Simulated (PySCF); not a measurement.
# Si2H6 (disilane) at 6 levels

Aim: a comparison of 6 runs (M06-2X/aug-cc-pVDZ, M06-L/aug-cc-pVDZ, SVWN5/aug-cc-pVDZ, r2SCAN/aug-cc-pVDZ, revPBE/aug-cc-pVDZ, CCSD(T)/aug-cc-pVDZ) of Si2H6 (disilane). The job is set up through a Python script.

The results are computed with PySCF 2.14.0.

3 further runs of the same task are left out: 3 set aside as unsound or not needed. Runs told in other sessions of the task aren't counted.

### 1 The molecule

Si2H6: 8 atoms, total charge 0, spin state singlet. SMILES: `[SiH3][SiH3]`. The Si1–H5 distance was set to 1.934 Å, away from the relaxed value.

Bond lengths: Si1–Si2 2.338 Å, Si1–H3 1.488 Å, Si1–H4 1.488 Å, Si2–H6 1.488 Å, Si2–H7 1.488 Å, Si2–H8 1.488 Å. Angles: Si1–Si2–H6 110.3°, Si1–Si2–H7 110.3°, Si1–Si2–H8 110.3°, Si2–Si1–H3 110.3°, Si2–Si1–H4 110.3°, H6–Si2–H7 108.7°, H6–Si2–H8 108.7°, H7–Si2–H8 108.7°, H3–Si1–H4 108.7°. A long bond or contact: Si1–H5 1.934 Å.

### 2 The energy at M06-2X/aug-cc-pVDZ (run 1)

The input, input.py:

```python
from pyscf import gto, dft

molecule = gto.M(
    atom=[
    ('Si', (-0.080242, 0.138019, -1.091003)),
    ('Si', (0.623758, -0.856581, 0.904897)),
    ('H', (1.094158, 0.596019, -1.881003)),
    ('H', (-0.852642, -0.836081, -1.908003)),
    ('H', (-1.208000, 1.664100, -0.717900)),
    ('H', (1.399258, 0.116419, 1.720197)),
    ('H', (1.488358, -2.032681, 0.617897)),
    ('H', (-0.550742, -1.311381, 1.696497)),
],
    basis='aug-cc-pvdz',
    verbose=4,
    spin=0,
    max_memory=1860,
)

myscf = dft.RKS(molecule)
myscf.xc = 'm06-2x'
myscf.conv_tol = 1e-10
myscf.grids.level = 5
myscf.kernel()
if not myscf.converged:
    myscf = myscf.newton().run(myscf.mo_coeff, myscf.mo_occ)

e_tot = myscf.e_tot
print('E = %.10f Eh' % e_tot)
```

Run with:

```sh
$ OMP_NUM_THREADS=1 python input.py
```

Output:

```text
PySCF version 2.14.0

[... 75 lines left out ...]
converged SCF energy = -582.46525839213
E = -582.4652583921 Eh
```

Run time: 39 s. Hardware: 1 thread of Arm Neoverse V1, shared host; peak memory 0.62 GiB.

### 3 A single-point energy at M06-L/aug-cc-pVDZ (run 2)

The input, run.py:

```python
from pyscf import gto, dft

system = gto.M(
    atom='''
Si    -0.151635     0.260818    -2.061697
Si     1.178732    -1.618703     1.710008
H      2.067659     1.126313    -3.554581
H     -1.611260    -1.579964    -3.605603
H     -2.282789     3.144693    -1.356634
H      2.644214     0.220000     3.250701
H      2.812589    -3.841210     1.167656
H     -1.040752    -2.478151     3.205915
''',
    max_memory=1860,
    charge=0,
    verbose=3,
    basis='aug-cc-pvdz',
    unit='bohr',
)

myscf = dft.RKS(system, xc='m06-l')
myscf.conv_tol = 1e-10
myscf.grids.level = 5
myscf.kernel()
if not myscf.converged:
    myscf = myscf.newton().run(myscf.mo_coeff, myscf.mo_occ)

e_final = myscf.e_tot
print('E(%s) = %.9f' % ('M06-L', e_final))
```

Run with:

```sh
$ OMP_NUM_THREADS=1 python run.py
```

Output:

```text
converged SCF energy = -582.535633003141
E(M06-L) = -582.535633003
```

Wall time 42 s (1 thread of Arm Neoverse V1, shared host); peak memory 0.61 GiB.

Runs 3 to 4 aren't shown in full; the table further down has their settings and results.

### 4 The energy at revPBE/aug-cc-pVDZ (run 5)

The input, calc.py:

```python
from pyscf import gto, dft

molecule = gto.M(
    atom='''
Si  -0.080242   0.138019  -1.091003
Si   0.623758  -0.856581   0.904897
H    1.094158   0.596019  -1.881003
H   -0.852642  -0.836081  -1.908003
H   -1.208000   1.664100  -0.717900
H    1.399258   0.116419   1.720197
H    1.488358  -2.032681   0.617897
H   -0.550742  -1.311381   1.696497
''',
    max_memory=1860,
    spin=0,
    verbose=3,
    charge=0,
    basis='aug-cc-pvdz',
)

ks = dft.RKS(molecule)
ks.xc = 'revpbe'
ks.conv_tol = 1e-10
ks.grids.level = 5
ks.kernel()
if not ks.converged:
    ks = ks.newton().run(ks.mo_coeff, ks.mo_occ)

energy = ks.e_tot
print('Final energy', energy)
```

Run with:

```sh
$ OMP_NUM_THREADS=1 python calc.py
```

Output:

```text
converged SCF energy = -582.414994240143
Final energy -582.4149942401432
```

It took 18 s on 1 thread of Arm Neoverse V1, shared host; peak memory 0.56 GiB.

### 5 The energy at CCSD(T)/aug-cc-pVDZ (run 6)

The input, run.py:

```python
from pyscf import gto, cc

system = gto.Mole()
system.atom = '''
Si    -0.151635     0.260818    -2.061697
Si     1.178732    -1.618703     1.710008
H      2.067659     1.126313    -3.554581
H     -1.611260    -1.579964    -3.605603
H     -2.282789     3.144693    -1.356634
H      2.644214     0.220000     3.250701
H      2.812589    -3.841210     1.167656
H     -1.040752    -2.478151     3.205915
'''
system.verbose = 3
system.spin = 0
system.basis = 'aug-cc-pvdz'
system.unit = 'bohr'
system.max_memory = 1860
system.build()

mf = system.RHF()
mf.conv_tol = 1e-10
mf.kernel()
if not mf.converged:
    mf = mf.newton().run(mf.mo_coeff, mf.mo_occ)

mycc = cc.CCSD(mf, frozen=10)
mycc.kernel()
e_t = mycc.ccsd_t()
e_tot = mycc.e_tot + e_t
print('E = %.10f Eh' % e_tot)
```

Run with:

```sh
$ OMP_NUM_THREADS=1 python run.py
```

Output:

```text
converged SCF energy = -581.301844917358
E(CCSD) = -581.5830530206393  E_corr = -0.2812081032817597
CCSD(T) correction = -0.00765439038575512
E = -581.5907074110 Eh
```

Wall time 31 s (1 thread of Arm Neoverse V1, shared host); peak memory 0.71 GiB.

### 6 All runs side by side

| run | level | integration grid | frozen core orbitals | energy (Eh) | dipole moment (D) of the reference | HOMO energy (eV) | LUMO energy (eV) | wall time |
| --- | --- | --- | --- | --- | --- | --- | --- | --- |
| 1 | M06-2X/aug-cc-pVDZ | 5 | – | -582.465258 | 0.73 | -9.27 | -0.31 | 39 s |
| 2 | M06-L/aug-cc-pVDZ | 5 | – | -582.535633 | 0.74 | -7.36 | -1.19 | 42 s |
| 3 | SVWN5/aug-cc-pVDZ | 5 | – | -580.146825 | 0.57 | -7.26 | -1.82 | 13 s |
| 4 | r2SCAN/aug-cc-pVDZ | 5 | – | -582.471846 | 0.68 | -7.49 | -1.43 | 38 s |
| 5 | revPBE/aug-cc-pVDZ | 5 | – | -582.414994 | 0.67 | -7.20 | -1.66 | 18 s |
| 6 | CCSD(T)/aug-cc-pVDZ | – | 10 | -581.590707 | 0.89 | -10.87 | 1.01 | 31 s |

### 7 What came out

| quantity | value |
| --- | --- |
| run 6: total energy | -581.59071 Eh |
| run 6: dipole moment (Hartree–Fock density) | 0.89 D |
| run 6: HOMO energy (Hartree–Fock orbitals) | -10.87 eV |
| run 6: LUMO energy (Hartree–Fock orbitals) | 1.01 eV |
| run 6: HOMO–LUMO gap (Hartree–Fock orbitals) | 11.88 eV |
| run 6: correlation energy (10 core orbitals frozen) | -288.9 mEh |
| run 6: (T) correction | -7.65 mEh |
| run 6: T1 diagnostic | 0.014 |

Over runs 1, 2, 3, 4, 5 the dipole moment (its size) runs from 0.57 D (SVWN5/aug-cc-pVDZ) to 0.74 D (M06-L/aug-cc-pVDZ). Over runs 1, 2, 3, 4, 5 the HOMO–LUMO gap runs from 5.45 eV (SVWN5/aug-cc-pVDZ) to 8.95 eV (M06-2X/aug-cc-pVDZ). Totals of different functionals can't be ranked against each other. All runs together took 3 min, the longest 42 s.
